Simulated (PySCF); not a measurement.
Cubic BN, treated with evGW@PBE (GTH pseudopotentials, Gaussian basis; PySCF).

The same calculation (at the measured cell, 5.910 Å³/atom) with different numerical settings; throughout: k mesh 2×2×2:

```tsv
run	basis	gap over the k-points evaluated (eV)	rough time
1	DZ	5.769	4 core-min
2	TZ	5.699	10 core-min
3	QZ	5.790	50 core-min
```

In the column gap over the k-points evaluated (eV) the first row differs from the last by -0.021 and the next to last by -0.091.

The last row is no converged limit: other settings stay fixed.
